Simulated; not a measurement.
Input file:

```yaml
crystal:
  periodic: [false, false, false]
  atoms:
    - {symbol: H, position_ang: [-2.068025, 0.049803, 0.000000]}
    - {symbol: H, position_ang: [-0.900025, 0.049803, 0.000000]}
    - {symbol: O, position_ang: [0.160975, 0.049803, 0.000000]}
    - {symbol: H, position_ang: [0.412834, -0.890147, 0.000000]}
basis:
  gaussian: {orbitals: 6-31G}
magnetization: {spin_polarized: false, initial_magnetization: 1}
hamiltonian: {pseudopotentials: {relativity: none}}
correlation: {active_space: {ras: {orbitals: [4, 1, 9], electrons: 9, max_holes: 2, max_particles: 2}, fixed_orbitals: true}}
scf: {lower_state_search: full}
```

```sh
$ dft run in.yaml --threads 1 --pin off --events-out ev --progress --plain --max-ram 2393MiB
```

The program prints:

```
171 factors; integrals over basis functions are off by at most 5.2e-4 eV
mean field evaluation 1: about -2078.2716 eV, gradient 2.8e1 eV
mean field evaluation 2: about -2078.2727 eV, gradient 2.8e1 eV
mean field evaluation 4: about -2080.3068 eV, gradient 2.7e0 eV
mean field evaluation 8: about -2080.3899 eV, gradient 1.6e-4 eV
mean field evaluation 16: about -2071.5898 eV, gradient 4.1e1 eV
mean field evaluation 32: about -2071.5898 eV, gradient 4.1e1 eV
mean field -2080.38985718 eV, -76.4529171126 hartree, gradient 1.8e-6 eV, S^2 0.750000; 3 other end points of the search recorded, 0 dependent functions left out
reference -2080.38985718 eV, -76.4529171126 hartree; 6, 5 occupied and 9, 10 virtual orbitals, 171 factors
state -2084.16983908 eV, -76.5918288850 hartree
Total energy: -2084.16983908 eV, -76.5918288850 hartree
```

Natural occupations: 1.9895 1.9835 1.9735 1.9673 1.0015 0.0272 0.0242 0.0155 0.0105 0.0028 0.0021 0.0014 0.0006 0.0004.

Ran on 1 thread of Arm Neoverse V1, shared host: 0.3 s wall, 0.13 GiB peak host memory.
